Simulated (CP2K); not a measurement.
**UMP2/pcseg-1 (ngrids 5) run of CHF2O (SMILES [O]C(F)F)**

Aim: the vertical doublet–quartet gap of CHF2O at UMP2/pcseg-1 (ngrids 5), from 2 runs. 

Program for the calculation: CP2K 2026.2.

2 further runs of the same task are left out: 2 set aside as unsound or not needed.

## 1. The system as given

CHF2O: 5 atoms, total charge 0, spin state doublet. SMILES: `[O]C(F)F`. The shape is that of a PBE0-D4/def2-TZVP optimisation.

Bond lengths: O1–C2 1.320 Å, C2–F3 1.347 Å, C2–F4 1.347 Å, C2–H5 1.113 Å. Angles: O1–C2–F3 113.9°, O1–C2–F4 113.9°, F3–C2–F4 106.7°, O1–C2–H5 103.3°, F3–C2–H5 109.5°, F4–C2–H5 109.5°.

## 2. The energy at UMP2/pcseg-1 (ngrids 5)

Contents of qs.inp:

```
&GLOBAL
 PROJECT_NAME qs
 RUN_TYPE ENERGY
 PRINT_LEVEL MEDIUM
&END

&FORCE_EVAL
 METHOD QS
 &DFT
  BASIS_SET_FILE_NAME ./pcseg_1.basis
  POTENTIAL_FILE_NAME POTENTIAL
  MULTIPLICITY 2
  UNRESTRICTED_KOHN_SHAM T
  # Quickstep
  &QS
   METHOD GAPW
   EPS_DEFAULT 1.0E-10
  &END
  &MGRID
   CUTOFF 250
   REL_CUTOFF 60
   NGRIDS 5
  &END
  &POISSON
   PERIODIC NONE
   POISSON_SOLVER WAVELET
  &END
  &SCF
   SCF_GUESS ATOMIC
   EPS_SCF 1.0E-06
   MAX_SCF 30
   &OT
    MINIMIZER DIIS
    PRECONDITIONER FULL_ALL
   &END
   &OUTER_SCF
    EPS_SCF 1.0E-06
    MAX_SCF 5
   &END
  &END
  # exchange and correlation
  &XC
   &XC_FUNCTIONAL NONE
   &END
   &HF
    FRACTION 1
    &SCREENING
     EPS_SCHWARZ 1.0E-09
    &END
    &MEMORY
     MAX_MEMORY 1050
    &END
   &END
   # correlation from orbitals
   &WF_CORRELATION
    &MP2
     METHOD DIRECT_CANONICAL
    &END
    MEMORY 900
   &END
  &END
  # extra output
  &PRINT
   &MOMENTS
    PERIODIC F
    REFERENCE COM
    MAX_MOMENT 1
   &END
   &MO_CUBES
    NLUMO 3
    NHOMO -1
    WRITE_CUBE F
   &END
   &HIRSHFELD OFF
   &END
  &END
 &END
 # structure
 &SUBSYS
  # box in angstrom
  &CELL
   ABC 9.2 9.2 9.2
   PERIODIC NONE
  &END
  &COORD
   O     -0.541600    -0.387700     1.137900
   C      0.011000     0.001200     0.004100
   F      1.102700    -0.708000    -0.342800
   F     -0.825400    -0.034200    -1.051500
   H      0.303300     1.055000     0.210800
  &END
  &TOPOLOGY
   &CENTER_COORDINATES
   &END
  &END
  &KIND O
   BASIS_SET pcseg-1
   POTENTIAL ALL
  &END
  &KIND C
   BASIS_SET pcseg-1
   POTENTIAL ALL
  &END
  &KIND F
   BASIS_SET pcseg-1
   POTENTIAL ALL
  &END
  &KIND H
   BASIS_SET pcseg-1
   POTENTIAL ALL
  &END
 &END
&END
```

Launch:

```console
OMP_NUM_THREADS=1 cp2k.psmp qs.inp > qs.out
```

The log of the run:

```text
CP2K| version string:                                       CP2K version 2026.2
[...]
 GLOBAL| Method name                                                        CP2K
[...]
 GLOBAL| Run type                                                         ENERGY
[...]
 DFT| Spin unrestricted (spin-polarized) Kohn-Sham calculation               UKS
 DFT| Multiplicity                                                             2
[...]
 DFT| Charge                                                                   0
[...]
 QS| Method:                                                                GAPW
[...]
 QS| Density cutoff [a.u.]:                                                125.0
[...]
 QS| Relative density cutoff [a.u.]:                                        30.0
[...]
                             - Atoms:                                          5
[...]
                             - Spherical basis functions:                     61
[...]
 Number of electrons:                                                         17
[...]
     1 OT DIIS     0.15E+00    2.7     0.31420381      -290.5966225032 -2.91E+02
[...]
    27 OT DIIS     0.15E+00    0.5     0.00000064      -312.0537074421 -1.28E-08
  *** SCF run converged in    27 steps ***
[...]
  Overlap energy of the core charge distribution:               0.00000061489781
  Self energy of the core charge distribution:               -312.56012017538552
  Core Hamiltonian energy:                                    -22.37045844828914
  Hartree energy:                                              71.45602322497832
  Exchange-correlation energy:                                  0.00000000000000
  Hartree-Fock Exchange energy:                               -33.89172289917183
[...]
                     Mulliken Population Analysis
 #  Atom  Element  Kind  Atomic population (alpha,beta) Net charge  Spin moment
       1     O        1         4.632749     3.632424    -0.265174     1.000325
       2     C        2         2.489635     2.577887     0.932478    -0.088252
       3     F        3         4.699845     4.690292    -0.390137     0.009552
       4     F        3         4.699840     4.690300    -0.390140     0.009540
       5     H        4         0.477931     0.409096     0.112972     0.068835
 # Total charge and spin       17.000000    16.000000    -0.000000     1.000000
[...]
  Dipole moment [Debye]
    X=  0.3312675E+00 Y=  0.1566772E+01 Z=  0.5884199E+00  Total=      1.7060921
[...]
 HOMO - LUMO gap [eV] :   16.223035
[...]
 ENERGY| Total FORCE_EVAL ( QS ) energy [hartree]           -312.698732072493726
[...]
```

It took 38 s on 1 thread of Arm Neoverse V1, shared host; peak memory 0.4 GiB.

## 3. The quartet

Contents of run.inp:

```
&GLOBAL
    PROJECT_NAME run
    RUN_TYPE ENERGY
    PRINT_LEVEL MEDIUM
&END GLOBAL

&FORCE_EVAL
    METHOD QUICKSTEP
    &DFT
        BASIS_SET_FILE_NAME ./pcseg_1.basis
        POTENTIAL_FILE_NAME POTENTIAL
        CHARGE 0
        MULTIPLICITY 4
        SPIN_POLARIZED T
        &QS
            METHOD GAPW
            EPS_DEFAULT 1.0E-10
        &END QS
        &MGRID
            CUTOFF 250
            REL_CUTOFF 60
            NGRIDS 5
        &END MGRID
        &POISSON
            PERIODIC NONE
            POISSON_SOLVER WAVELET
        &END POISSON
        ! SCF settings
        &SCF
            SCF_GUESS ATOMIC
            EPS_SCF 1.0E-06
            MAX_SCF 40
            &OT ON
                MINIMIZER DIIS
                PRECONDITIONER FULL_ALL
            &END OT
            &OUTER_SCF
                EPS_SCF 1.0E-06
                MAX_SCF 8
            &END OUTER_SCF
        &END SCF
        ! exchange and correlation
        &XC
            &XC_FUNCTIONAL NONE
            &END XC_FUNCTIONAL
            ! exact exchange
            &HF
                FRACTION 1
                &SCREENING
                    EPS_SCHWARZ 1.0E-09
                    SCREEN_ON_INITIAL_P F
                &END SCREENING
                &INTERACTION_POTENTIAL
                    POTENTIAL_TYPE COULOMB
                &END INTERACTION_POTENTIAL
                &MEMORY
                    MAX_MEMORY 1050
                &END MEMORY
            &END HF
            &WF_CORRELATION
                &MP2
                    METHOD DIRECT_CANONICAL
                &END MP2
                MEMORY 900
            &END WF_CORRELATION
        &END XC
        &PRINT
            &MOMENTS
                PERIODIC F
                REFERENCE COM
                MAX_MOMENT 1
            &END MOMENTS
            &MO_CUBES
                NLUMO 1
                NHOMO -1
                WRITE_CUBE F
            &END MO_CUBES
            &HIRSHFELD OFF
            &END HIRSHFELD
        &END PRINT
    &END DFT
    &SUBSYS
        ! vacuum box
        &CELL
            ABC [angstrom] 9.2 9.2 9.2
            PERIODIC NONE
        &END CELL
        &COORD
            O     -0.541600    -0.387700     1.137900
            C      0.011000     0.001200     0.004100
            F      1.102700    -0.708000    -0.342800
            F     -0.825400    -0.034200    -1.051500
            H      0.303300     1.055000     0.210800
        &END COORD
        &TOPOLOGY
            &CENTER_COORDINATES
            &END CENTER_COORDINATES
        &END TOPOLOGY
        &KIND O
            BASIS_SET pcseg-1
            POTENTIAL ALL
        &END KIND
        &KIND C
            BASIS_SET pcseg-1
            POTENTIAL ALL
        &END KIND
        &KIND F
            BASIS_SET pcseg-1
            POTENTIAL ALL
        &END KIND
        &KIND H
            BASIS_SET pcseg-1
            POTENTIAL ALL
        &END KIND
    &END SUBSYS
&END FORCE_EVAL
```

Launch:

```console
OMP_NUM_THREADS=1 cp2k.psmp -i run.inp > run.out 2>&1
```

The log of the run:

```text
CP2K| version string:                                       CP2K version 2026.2
[...]
 GLOBAL| Method name                                                        CP2K
[...]
 GLOBAL| Run type                                                         ENERGY
[...]
 DFT| Spin unrestricted (spin-polarized) Kohn-Sham calculation               UKS
 DFT| Multiplicity                                                             4
[...]
 DFT| Charge                                                                   0
[...]
 QS| Method:                                                                GAPW
[...]
 QS| Density cutoff [a.u.]:                                                125.0
[...]
 QS| Relative density cutoff [a.u.]:                                        30.0
[...]
                             - Atoms:                                          5
[...]
                             - Spherical basis functions:                     61
[...]
 Number of electrons:                                                         18
[...]
     1 OT DIIS     0.15E+00    2.7     0.28225778      -288.3697332551 -2.88E+02
[...]
     5 OT DIIS     0.15E+00    0.5     0.00000096      -311.6792620748 -8.42E-07
  *** SCF run converged in     5 steps ***
[...]
  Overlap energy of the core charge distribution:               0.00000061489781
  Self energy of the core charge distribution:               -312.56012017538552
  Core Hamiltonian energy:                                    -22.55947749998454
  Hartree energy:                                              71.89220401933210
  Exchange-correlation energy:                                  0.00000000000000
  Hartree-Fock Exchange energy:                               -33.73401371448271
[...]
                     Mulliken Population Analysis
 #  Atom  Element  Kind  Atomic population (alpha,beta) Net charge  Spin moment
       1     O        1         4.751398     3.044684     0.203918     1.706713
       2     C        2         2.200521     2.475087     1.324392    -0.274565
       3     F        3         4.699568     4.643643    -0.343211     0.055925
       4     F        3         4.699565     4.643643    -0.343208     0.055923
       5     H        4         1.648948     0.192944    -0.841891     1.456004
 # Total charge and spin       18.000000    15.000000    -0.000000     3.000000
[...]
  Dipole moment [Debye]
    X= -0.2227452E+01 Y= -0.4698328E+01 Z=  0.1592978E+01  Total=      5.4381439
[...]
 WARNING : did not converge in ot_eigensolver
 number of iterations          299  exceeded maximum
 current gradient / target gradient   2.3267570650965252E-005  /    1.0000000000000001E-005
[...]
 HOMO - LUMO gap [eV] :   13.180103
[...]
 ENERGY| Total FORCE_EVAL ( QS ) energy [hartree]           -312.312442473129920
[...]
```

It took 51 s on 1 thread of Arm Neoverse V1, shared host; peak memory 0.4 GiB.

## 4. Outcome

Level: UMP2/pcseg-1 (ngrids 5).

```
                                                           quantity          value
                                              doublet: total energy  -312.69873 Eh
   doublet: dipole moment (of the density that the program reports)         1.71 D
doublet: HOMO energy (Hartree–Fock orbitals) (highest over α and β)      -15.26 eV
 doublet: LUMO energy (Hartree–Fock orbitals) (lowest over α and β)        0.97 eV
                                        doublet: correlation energy     -645.0 mEh
                         doublet: ⟨S²⟩ of the reference determinant          0.757
                                              quartet: total energy  -312.31244 Eh
   quartet: dipole moment (of the density that the program reports)         5.44 D
quartet: HOMO energy (Hartree–Fock orbitals) (highest over α and β)       -3.15 eV
                                        quartet: correlation energy     -633.2 mEh
                         quartet: ⟨S²⟩ of the reference determinant          3.775
                   vertical energy of the quartet above the doublet      10.511 eV
```

What this shows: At this shape the quartet lies 10.51 eV (1014 kJ/mol) above the doublet.
